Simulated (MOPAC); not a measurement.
**CH4O2S (SMILES CO[SH]=O): a chain of runs**

Wanted: a geometry optimisation (singlet CH4O2S, PM6-ORG), then a structure relaxation (singlet CH4O2S, PM6-ORG), then a calculation of the kind “saddle” (singlet CH4O2S, PM6-ORG), then a saddle-point search (singlet CH4O2S, PM6-ORG), then the harmonic vibrations (singlet CH4O2S, PM6-ORG), then a reaction path (singlet CH4O2S, PM6-ORG) of CH4O2S. 

The results are computed with MOPAC 23.2.5.

7 further runs of the same task are left out: 4 that didn't finish, 3 set aside as unsound or not needed.

## Step 1: The molecule

CH4O2S: 8 atoms, total charge 0, spin state singlet. As SMILES, `CO[SH]=O`. The coordinates come from a GFN2-xTB relaxation. This is one conformer, not always the lowest. The run starts from this shape.

Bond lengths: C1–O2 1.409 Å, O2–S3 1.677 Å, S3–O4 1.445 Å, C1–H5 1.094 Å, C1–H6 1.094 Å, C1–H7 1.089 Å, S3–H8 1.434 Å. Angles: C1–O2–S3 115.0°, O2–S3–O4 109.2°, O2–C1–H5 110.5°, O2–C1–H6 111.2°, O2–C1–H7 106.8°, O2–S3–H8 87.5°, O4–S3–H8 104.8°, H5–C1–H6 109.5°, H5–C1–H7 109.4°, H6–C1–H7 109.5°.

## Step 2: A geometry optimisation at PM6-ORG (run 1)

run.mop reads:

```
CHARGE=0 CYCLES=200 GNORM=0.2 PM6-ORG AUX(PRECISION=6) T=10M THREADS=1
PM6-ORG optimise

C 0.688120 1 0.877720 1 0.106430 1
O -0.375970 1 0.277870 1 -0.595910 1
S -1.162200 1 -0.953390 1 0.227590 1
O -0.238890 1 -2.043020 1 0.446290 1
H 1.351790 1 0.114080 1 0.522250 1
H 0.318390 1 1.517700 1 0.912910 1
H 1.238680 1 1.481790 1 -0.613060 1
H -1.819920 1 -1.272750 1 -1.006510 1
```

Started as:

```bash
$ mopac run.mop
```

run.out:

```text
MOPAC v23.2.5
PM6-ORG CALCULATION RESULTS
[...]
 *  GNORM      - EXIT WHEN GRADIENT NORM DROPS BELOW 0.200
[...]
           Empirical Formula: C H4 O2 S  =     8 atoms
      MOLECULAR POINT GROUP   :   C1
[...]
 CYCLE:     1 TIME:   0.008 TIME LEFT: 10.00M  GRAD.:   112.503 HEAT: -62.38109
[...]
 CYCLE:    73 TIME:   0.000 TIME LEFT: 10.00M  GRAD.:     0.195 HEAT: -70.28128
[...]
     SCF FIELD WAS ACHIEVED
[...]
          FINAL HEAT OF FORMATION =        -70.28128 KCAL/MOL =    -294.05686 KJ/MOL
          COSMO AREA              =        103.60 SQUARE ANGSTROMS
          COSMO VOLUME            =         87.86 CUBIC ANGSTROMS
          GRADIENT NORM           =          0.19475          =       0.06885 PER ATOM
          IONIZATION POTENTIAL    =          9.005402 EV
          HOMO LUMO ENERGIES (EV) =         -9.005  0.362
          NO. OF FILLED LEVELS    =         13
          MOLECULAR WEIGHT        =         80.1014         POINT GROUP:  C1
[...]
                             CARTESIAN COORDINATES
   1    C        0.784768691     0.810866229    -0.034308708
   2    O       -0.577784636     0.502086264    -0.285815961
   3    S       -1.191356682    -1.083896217    -0.093281666
   4    O       -0.497625846    -1.871830297     0.954561406
   5    H        1.463701692     0.279648763    -0.723148620
   6    H        1.076920197     0.604043395     1.010032148
   7    H        0.859245115     1.896763590    -0.219615557
   8    H       -0.645190977    -1.548190084    -1.216692340
           Empirical Formula: C H4 O2 S  =     8 atoms
      MOLECULAR POINT GROUP   :   C1
[...]
 DIPOLE           X         Y         Z       TOTAL
 POINT-CHG.    -2.163     0.673    -2.962     3.729
 HYBRID         1.469    -0.146    -0.147     1.483
 SUM           -0.694     0.526    -3.108     3.228
[...]
 * JOB ENDED NORMALLY *
[...]
```

Wall time 0.26 s (1 thread of Arm Neoverse N1, shared host).

Step by step:

| step | energy from the first frame kept (eV) | largest force (eV/Å) |
| --- | --- | --- |
| 0 | 0.0000 | 3.4942 |
| 3 | -0.2526 | 0.3640 |
| 6 | -0.2799 | 0.4248 |
| 9 | -0.2925 | 0.1409 |
| 12 | -0.2994 | 0.0713 |
| 15 | -0.3004 | 0.0490 |
| 18 | -0.3021 | 0.0793 |
| 21 | -0.3071 | 0.3084 |
| 24 | -0.3138 | 0.1417 |
| 27 | -0.3165 | 0.0495 |
| 30 | -0.3179 | 0.0552 |
| 33 | -0.3195 | 0.0805 |
| 36 | -0.3205 | 0.0532 |
| 39 | -0.3203 | 0.0823 |
| 42 | -0.3227 | 0.0715 |
| 45 | -0.3265 | 0.1710 |
| 48 | -0.3313 | 0.2438 |
| 51 | -0.3367 | 0.0998 |
| 54 | -0.3374 | 0.0717 |
| 57 | -0.3381 | 0.0479 |
| 60 | -0.3403 | 0.0396 |
| 63 | -0.3418 | 0.0761 |
| 66 | -0.3424 | 0.0455 |
| 69 | -0.3426 | 0.0161 |
| 72 | -0.3426 | 0.0050 |

After the run. Bond lengths: C1–O2 1.420 Å, O2–S3 1.711 Å, S3–O4 1.483 Å, C1–H5 1.103 Å, C1–H6 1.104 Å, C1–H7 1.104 Å, S3–H8 1.333 Å. Angles: C1–O2–S3 121.7°, O2–S3–O4 113.8°, O2–C1–H5 112.0°, O2–C1–H6 112.4°, O2–C1–H7 104.4°, O2–S3–H8 94.7°, O4–S3–H8 102.6°, H5–C1–H6 109.7°, H5–C1–H7 109.1°, H6–C1–H7 109.0°.

## Step 3: Base: a structure relaxation at PM6-ORG (run 2)

mol.mop reads:

```
GNORM=0.2 CHARGE=0 CYCLES=200 PM6-ORG AUX(PRECISION=9) THREADS=1


C      0.688120 1     0.877720 1     0.106430 1
O     -0.375970 1     0.277870 1    -0.595910 1
S     -1.162200 1    -0.953390 1     0.227590 1
O     -0.238890 1    -2.043020 1     0.446290 1
H      1.351790 1     0.114080 1     0.522250 1
H      0.318390 1     1.517700 1     0.912910 1
H      1.238680 1     1.481790 1    -0.613060 1
H     -0.607704 1     0.383596 1    -1.621289 1
```

Started as:

```bash
$ mopac mol.mop
```

mol.out:

```text
MOPAC v23.2.5
PM6-ORG CALCULATION RESULTS
[...]
 *  GNORM      - EXIT WHEN GRADIENT NORM DROPS BELOW 0.200
[...]
           Empirical Formula: C H4 O2 S  =     8 atoms
      MOLECULAR POINT GROUP   :   C1
[...]
 CYCLE:     1 TIME:   0.016 TIME LEFT:  2.00D  GRAD.:   164.271 HEAT: -3.648304
[...]
 CYCLE:    47 TIME:   0.004 TIME LEFT:  2.00D  GRAD.:     0.152 HEAT: -36.79448
[...]
     SCF FIELD WAS ACHIEVED
[...]
          FINAL HEAT OF FORMATION =        -36.79449 KCAL/MOL =    -153.94813 KJ/MOL
          COSMO AREA              =        109.35 SQUARE ANGSTROMS
          COSMO VOLUME            =         94.48 CUBIC ANGSTROMS
          GRADIENT NORM           =          0.15202          =       0.05375 PER ATOM
          IONIZATION POTENTIAL    =          7.408965 EV
          HOMO LUMO ENERGIES (EV) =         -7.409 -1.152
          NO. OF FILLED LEVELS    =         13
          MOLECULAR WEIGHT        =         80.1014         POINT GROUP:  C1
[...]
                             CARTESIAN COORDINATES
   1    C        0.808059433     1.022335510     0.025907092
   2    O       -0.328572090     0.526014789    -0.691132621
   3    S       -1.430007560    -1.232385344     0.336588471
   4    O       -0.239977810    -2.083072866     0.480893741
   5    H        1.555252931     0.225142359     0.184662924
   6    H        0.420716245     1.375149819     0.996573012
   7    H        1.262785084     1.866285864    -0.519003144
   8    H       -0.025734803     0.275791748    -1.556674204
           Empirical Formula: C H4 O2 S  =     8 atoms
      MOLECULAR POINT GROUP   :   C1
[...]
 DIPOLE           X         Y         Z       TOTAL
 POINT-CHG.    -0.671     3.113    -0.696     3.259
 HYBRID         0.540    -0.267    -0.407     0.727
 SUM           -0.131     2.846    -1.103     3.055
[...]
 * JOB ENDED NORMALLY *
[...]
```

It took 0.16 s on 1 thread of Arm Neoverse N1, shared host.

Step by step:

```
step  energy from the first frame kept (eV)  largest force (eV/Å)
   0                                 0.0000                4.2996
   2                                -0.5660                3.8493
   4                                -1.0574                1.5840
   6                                -1.2617                1.2482
   8                                -1.3616                0.8439
  10                                -1.3931                0.2444
  12                                -1.4048                0.1444
  14                                -1.4111                0.0949
  16                                -1.4151                0.1167
  18                                -1.4197                0.1092
  20                                -1.4235                0.1105
  22                                -1.4248                0.1409
  24                                -1.4278                0.0558
  26                                -1.4298                0.0810
  28                                -1.4316                0.0902
  30                                -1.4330                0.0553
  32                                -1.4349                0.0481
  34                                -1.4361                0.0427
  36                                -1.4369                0.0201
  38                                -1.4369                0.0181
  40                                -1.4371                0.0215
  42                                -1.4373                0.0183
  44                                -1.4373                0.0183
  46                                -1.4374                0.0034
```

After the run. Bond lengths: C1–O2 1.433 Å, S3–O4 1.470 Å, C1–H5 1.104 Å, C1–H6 1.103 Å, C1–H7 1.103 Å, O2–H8 0.951 Å. Angles: C1–O2–H8 107.1°, O2–C1–H5 111.0°, O2–C1–H6 105.8°, O2–C1–H7 110.2°, H5–C1–H6 110.0°, H5–C1–H7 110.2°, H6–C1–H7 109.6°.

## Step 4: A calculation of the kind “saddle” at PM6-ORG (run 3)

calc.mop reads:

```
XYZ SADDLE PM6-ORG AUX(PRECISION=6) THREADS=1
saddle of CH4O2S

C      0.784769     0.810866    -0.034309
O     -0.577785     0.502086    -0.285816
S     -1.191357    -1.083896    -0.093282
O     -0.497626    -1.871830     0.954561
H      1.463702     0.279649    -0.723149
H      1.076920     0.604043     1.010032
H      0.859245     1.896764    -0.219616
H     -0.645191    -1.548190    -1.216692

C      0.808059     1.022336     0.025907
O     -0.328572     0.526015    -0.691133
S     -1.430008    -1.232385     0.336588
O     -0.239978    -2.083073     0.480894
H      1.555253     0.225142     0.184663
H      0.420716     1.375150     0.996573
H      1.262785     1.866286    -0.519003
H     -0.025735     0.275792    -1.556674
```

Started as:

```bash
$ mopac calc.mop
```

calc.out:

```text
MOPAC v23.2.5
PM6-ORG CALCULATION RESULTS
[...]
           Empirical Formula: C H4 O2 S  =     8 atoms
      MOLECULAR POINT GROUP   :   C1
[...]
 GRADIENT NORM       0.259695
[...]
 GRADIENT NORM       2.135434
[...]
 GRADIENT NORM      25.745923
[...]
     SCF FIELD WAS ACHIEVED
[...]
          FINAL HEAT OF FORMATION =        -19.60171 KCAL/MOL =     -82.01357 KJ/MOL
          COSMO AREA              =        104.56 SQUARE ANGSTROMS
          COSMO VOLUME            =         89.04 CUBIC ANGSTROMS
          GRADIENT NORM           =          8.09428          =       2.86176 PER ATOM
          IONIZATION POTENTIAL    =          8.322584 EV
          HOMO LUMO ENERGIES (EV) =         -8.323 -1.064
          NO. OF FILLED LEVELS    =         13
          MOLECULAR WEIGHT        =         80.1014         POINT GROUP:  C1
[...]
              NET ATOMIC CHARGES AND DIPOLE CONTRIBUTIONS
  ATOM NO.   TYPE          CHARGE      No. of ELECS.   s-Pop       p-Pop       d-Pop
    1          C           0.211458        3.7885     0.97210     2.81645
    2          O          -0.758764        6.7588     1.94097     4.81780
    3          S           0.891906        5.1081     1.88583     2.96828     0.25398
    4          O          -0.694962        6.6950     1.95814     4.73682
    5          H           0.023817        0.9762     0.97618
    6          H           0.027558        0.9724     0.97244
    7          H           0.032415        0.9676     0.96759
    8          H           0.266571        0.7334     0.73343
 DIPOLE           X         Y         Z       TOTAL
 POINT-CHG.    -2.080     1.009    -1.820     2.943
 HYBRID         0.853    -0.053    -0.011     0.855
 SUM           -1.227     0.956    -1.831     2.403
[...]
 * JOB ENDED NORMALLY *
[...]
```

It took 3.3 s on 1 thread of Arm Neoverse N1, shared host.

## Step 5: Base: a transition-state search at PM6-ORG (run 4)

input.mop reads:

```
ts cycles=150 gnorm=0.1 pm6-org threads=1 aux(precision=6)
CH4O2S charge 0

C      0.856432 1     1.095594 1     0.083458 1
O     -0.333627 1     0.682815 1    -0.546772 1
S     -1.162705 1    -1.022854 1    -0.212109 1
O     -0.243265 1    -1.987188 1     0.407509 1
H      1.589179 1     0.278963 1     0.174739 1
H      0.614128 1     1.489375 1     1.082237 1
H      1.287047 1     1.890810 1    -0.548661 1
H     -0.359707 1    -0.304893 1    -1.332813 1
```

Started as:

```bash
$ mopac input.mop
```

input.out:

```text
MOPAC v23.2.5
PM6-ORG CALCULATION RESULTS
[...]
 *  GNORM      - EXIT WHEN GRADIENT NORM DROPS BELOW 0.100
[...]
           Empirical Formula: C H4 O2 S  =     8 atoms
      MOLECULAR POINT GROUP   :   C1
[...]
 CYCLE:     1 TIME:   0.074 TIME LEFT:  2.00D  GRAD.:    25.268 HEAT: -19.57720
[...]
 CYCLE:     9 TIME:   0.000 TIME LEFT:  2.00D  GRAD.:     0.025 HEAT: -19.24461
[...]
     SCF FIELD WAS ACHIEVED
[...]
          FINAL HEAT OF FORMATION =        -19.24461 KCAL/MOL =     -80.51944 KJ/MOL
          COSMO AREA              =        105.06 SQUARE ANGSTROMS
          COSMO VOLUME            =         89.41 CUBIC ANGSTROMS
          GRADIENT NORM           =          0.02466          =       0.00872 PER ATOM
          IONIZATION POTENTIAL    =          8.218597 EV
          HOMO LUMO ENERGIES (EV) =         -8.219 -1.191
          NO. OF FILLED LEVELS    =         13
          MOLECULAR WEIGHT        =         80.1014         POINT GROUP:  C1
[...]
                             CARTESIAN COORDINATES
   1    C        0.873189752     1.139667112     0.078141354
   2    O       -0.294745955     0.663436174    -0.561285868
   3    S       -1.182661179    -1.037197700    -0.189475119
   4    O       -0.278438415    -2.037704818     0.385923855
   5    H        1.643427681     0.357488692     0.178991610
   6    H        0.602367572     1.524039834     1.075485251
   7    H        1.270730594     1.961464606    -0.541303756
   8    H       -0.345948681    -0.281505204    -1.303144577
           Empirical Formula: C H4 O2 S  =     8 atoms
      MOLECULAR POINT GROUP   :   C1
[...]
 DIPOLE           X         Y         Z       TOTAL
 POINT-CHG.    -1.884     1.349    -1.662     2.852
 HYBRID         0.785    -0.133    -0.026     0.797
 SUM           -1.099     1.216    -1.689     2.354
[...]
 * JOB ENDED NORMALLY *
[...]
```

It took 0.14 s on 1 thread of Arm Neoverse N1, shared host.

Step by step:

```
step  energy from the first frame kept (eV)  largest force (eV/Å)
   0                                 0.0000                0.8502
   1                                 0.0157                0.1538
   2                                 0.0152                0.0768
   3                                 0.0145                0.0267
   4                                 0.0144                0.0042
   5                                 0.0144                0.0076
   6                                 0.0145                0.0232
   7                                 0.0144                0.0026
   8                                 0.0144                0.0005
```

After the run. Bond lengths: C1–O2 1.414 Å, O2–S3 1.954 Å, S3–O4 1.466 Å, C1–H5 1.102 Å, C1–H6 1.103 Å, C1–H7 1.103 Å, S3–H8 1.585 Å. Angles: C1–O2–S3 125.6°, O2–S3–O4 112.8°, O2–C1–H5 112.3°, O2–C1–H6 108.9°, O2–C1–H7 107.1°, O2–S3–H8 37.9°, O4–S3–H8 106.0°, H5–C1–H6 109.6°, H5–C1–H7 109.2°, H6–C1–H7 109.7°.

## Step 6: Base: vibrational wavenumbers at PM6-ORG (run 5)

run.mop reads:

```
PM6-ORG FORCE AUX(PRECISION=6) THREADS=1
CH4O2S

C      0.873190 +1     1.139667 +1     0.078141 +1
O     -0.294746 +1     0.663436 +1    -0.561286 +1
S     -1.182661 +1    -1.037198 +1    -0.189475 +1
O     -0.278438 +1    -2.037705 +1     0.385924 +1
H      1.643428 +1     0.357489 +1     0.178992 +1
H      0.602368 +1     1.524040 +1     1.075485 +1
H      1.270731 +1     1.961465 +1    -0.541304 +1
H     -0.345949 +1    -0.281505 +1    -1.303145 +1
```

Started as:

```bash
$ mopac run.mop
```

run.out:

```text
MOPAC v23.2.5
PM6-ORG CALCULATION RESULTS
[...]
           Empirical Formula: C H4 O2 S  =     8 atoms
      MOLECULAR POINT GROUP   :   C1
[...]
 DIPOLE           X         Y         Z       TOTAL
 POINT-CHG.     1.853    -2.108     0.506     2.852
 HYBRID        -0.592     0.121    -0.520     0.797
 SUM            1.262    -1.987    -0.014     2.354
          GRADIENT NORM =   0.06949
[...]
         ENERGY IS NOT MEANINGFULL. ZERO POINT ENERGY PRINTED
[...]
 FREQUENCY         -1660.08         S 3 -- H 8         -51.5% (-97.6%)     50.0%
[...]
 FREQUENCY            81.20         C 1 -- H 7         +33.4% (602.8%)      1.1%
[...]
 FREQUENCY          2023.28         O 2 -- H 8         +50.5% ( 97.7%)     61.8%
[...]
 FREQUENCY          2639.03         C 1 -- H 5         +34.1% ( 59.9%)     88.7%
[...]
 FREQUENCY          2815.92         C 1 -- H 5         +53.0% ( 73.5%)     97.6%
[...]
 FREQUENCY          2819.24         C 1 -- H 6         +65.2% ( 81.6%)     99.5%
[...]
           FORCE CONSTANT IN CARTESIAN COORDINATES (Millidynes/A)
    ATOM   CHEMICAL       X               Y               Z
   NUMBER   SYMBOL  FORCE CONSTANT  FORCE CONSTANT  FORCE CONSTANT
      1       C        7.430979        7.295538        7.347653
      2       O        6.313747        2.090748        1.480147
      3       S        2.093813        5.325501        1.283328
      4       O        1.479819        5.291543        1.090949
      5       H        1.402272        2.006977        1.944545
      6       H        1.221331        0.599521        3.523262
      7       H        1.123961        3.486023        0.679683
      8       H       -0.541140       -0.180525        1.985637
[...]
 * JOB ENDED NORMALLY *
[...]
```

It took 0.22 s on 1 thread of Arm Neoverse N1, shared host.

## Step 7: Base: the intrinsic reaction coordinate at PM6-ORG (path step 0.1 angstrom) (run 6)

calc.mop reads:

```
PM6-ORG IRC=1* X-PRIORITY=0.1 SINGLET CYCLES=60 AUX(PRECISION=6) THREADS=1
CH4O2S, PM6-ORG

C      0.873190 +1     1.139667 +1     0.078141 +1
O     -0.294746 +1     0.663436 +1    -0.561286 +1
S     -1.182661 +1    -1.037198 +1    -0.189475 +1
O     -0.278438 +1    -2.037705 +1     0.385924 +1
H      1.643428 +1     0.357489 +1     0.178992 +1
H      0.602368 +1     1.524040 +1     1.075485 +1
H      1.270731 +1     1.961465 +1    -0.541304 +1
H     -0.345949 +1    -0.281505 +1    -1.303145 +1
```

Started as:

```bash
$ mopac calc.mop
```

calc.out:

```text
MOPAC v23.2.5
PM6-ORG CALCULATION RESULTS
[...]
          CARTESIAN COORDINATES
    NO.       ATOM           X           Y           Z
     1         C          0.8732      1.1397      0.0781
     2         O         -0.2947      0.6634     -0.5613
     3         S         -1.1827     -1.0372     -0.1895
     4         O         -0.2784     -2.0377      0.3859
     5         H          1.6434      0.3575      0.1790
     6         H          0.6024      1.5240      1.0755
     7         H          1.2707      1.9615     -0.5413
     8         H         -0.3459     -0.2815     -1.3031
           Empirical Formula: C H4 O2 S  =     8 atoms
      MOLECULAR POINT GROUP   :   C1
[...]
 DIPOLE           X         Y         Z       TOTAL
 POINT-CHG.     1.853    -2.109     0.506     2.852
 HYBRID        -0.591     0.121    -0.520     0.797
 SUM            1.261    -1.987    -0.014     2.354
          GRADIENT NORM =   0.13648
[...]
     POINT   POTENTIAL  +  ENERGY LOST   =   TOTAL      ERROR    REF%   MOVEMENT
       1     -19.24461      0.00000        -19.24461   0.00000     1   %  0.0000
[...]
     POINT   POTENTIAL  +  ENERGY LOST   =   TOTAL      ERROR    REF%   MOVEMENT
       1     -19.24460      0.00000        -19.24460   0.00000     1   %  0.0000
[...]
 * JOB ENDED NORMALLY *
[...]
```

It took 17 s on 1 thread of Arm Neoverse N1, shared host.

Steps, from the record of the run:

| step | energy from the first frame kept (eV) |
| --- | --- |
| 0 | 0.0000 |
| 4 | 0.0026 |
| 8 | 0.0052 |
| 12 | 0.0084 |
| 16 | 0.0114 |
| 20 | 0.0138 |
| 24 | 0.0160 |
| 28 | 0.0180 |
| 32 | 0.0217 |
| 36 | 0.0357 |
| 40 | 0.0678 |
| 44 | 0.1872 |
| 48 | 0.4777 |
| 52 | 1.0247 |
| 56 | 1.8426 |
| 60 | 2.1748 |
| 64 | 1.7886 |
| 68 | 1.6165 |
| 72 | 1.5335 |
| 76 | 1.4936 |
| 80 | 1.4692 |
| 84 | 1.4556 |
| 87 | 1.4510 |

## Step 8: Summary of results

| quantity | value |
| --- | --- |
| run 1, PM6-ORG: dipole moment | 3.23 D |
| run 1, PM6-ORG: HOMO energy | -9.01 eV |
| run 1, PM6-ORG: LUMO energy | 0.36 eV |
| run 1, PM6-ORG: HOMO–LUMO gap | 9.37 eV |
| run 1, PM6-ORG: heat of formation | -70.3 kcal/mol |
| base, run 2: dipole moment | 3.05 D |
| base, run 2: HOMO energy | -7.41 eV |
| base, run 2: LUMO energy | -1.15 eV |
| base, run 2: HOMO–LUMO gap | 6.26 eV |
| base, run 2: heat of formation | -36.8 kcal/mol |
| run 3, PM6-ORG: dipole moment | 2.40 D |
| run 3, PM6-ORG: HOMO energy | -8.32 eV |
| run 3, PM6-ORG: LUMO energy | -1.06 eV |
| run 3, PM6-ORG: HOMO–LUMO gap | 7.26 eV |
| run 3, PM6-ORG: heat of formation | -19.6 kcal/mol |
| base, run 4: dipole moment | 2.35 D |
| base, run 4: HOMO energy | -8.22 eV |
| base, run 4: LUMO energy | -1.19 eV |
| base, run 4: HOMO–LUMO gap | 7.03 eV |
| base, run 4: heat of formation | -19.2 kcal/mol |
| base, run 5: heat of formation | -19.2 kcal/mol |
| base, run 5: lowest harmonic wavenumber | 1660i cm⁻¹ (imaginary) |
| base, run 5: highest harmonic wavenumber | 2819 cm⁻¹ |
| base, run 6: heat of formation | -19.2 kcal/mol |

In words: The optimisation (run 1, PM6-ORG) took 72 steps and changed the energy by -0.343 eV. The optimisation (base, run 2) took 46 steps and changed the energy by -1.437 eV. 1 mode is imaginary (lowest 1660i cm⁻¹): a first-order saddle point.
